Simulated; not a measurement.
Input (BHLYP/def2-TZVPD):

Input:
```yaml
crystal:
  periodic: [false, false, false]
  atoms:
    - {symbol: Si, position_ang: [0.00000000, 0.00000000, 0.00000000]}
    - {symbol: Cl, position_ang: [1.15093841, 1.17921709, 1.18988796]}
    - {symbol: Cl, position_ang: [-1.17036909, -1.19282125, 1.15691797]}
    - {symbol: Cl, position_ang: [1.19576949, -1.15392888, -1.17031150]}
    - {symbol: Cl, position_ang: [-1.17633881, 1.16753303, -1.17649443]}
basis:
  gaussian:
    orbitals: def2-TZVPD
hamiltonian:
  xc: {name: BHLYP}
output: {forces: true}
```

End of the output:

```
WARN dft: RAYON_NUM_THREADS=4 ignored (pool sized by the plan → 4); use --threads N
Functional definition: BHLYP
integrals: 0.25 GiB planned
1625 factors; their error is unknown
mean field: 1.96 GiB planned
mean field evaluation 1: about -57974.7644 eV, gradient 1.9e1 eV
mean field evaluation 2: about -57974.9699 eV, gradient 1.8e1 eV
mean field evaluation 4: about -57975.6062 eV, gradient 6.7e-1 eV
mean field evaluation 8: about -57975.8658 eV, gradient 2.2e-1 eV
mean field -57975.86583176 eV, -2130.5737718637 hartree, gradient 5.2e-5 eV, S^2 0.000000; 0 other end points of the search recorded, 0 dependent functions left out
the calculation of the forces begins
reference -57975.86604274 eV, -2130.5737796172 hartree; 41, 41 occupied and 186, 186 virtual orbitals, 1625 factors
Total energy: -57975.86604274 eV, -2130.5737796172 hartree
Atom 0 at     0.000000     0.000000     0.000000 Å, force    -0.000000    -0.000000     0.000000 eV/Å
Atom 1 at     1.150938     1.179217     1.189888 Å, force    -0.173132    -0.177386    -0.178991 eV/Å
Atom 2 at    -1.170369    -1.192821     1.156918 Å, force     0.176055     0.179432    -0.174031 eV/Å
Atom 3 at     1.195769    -1.153929    -1.170311 Å, force    -0.179876     0.173582     0.176046 eV/Å
Atom 4 at    -1.176339     1.167533    -1.176494 Å, force     0.176953    -0.175628     0.176976 eV/Å
Dipole moment:    -0.000000    -0.000000     0.000000 e Å
```
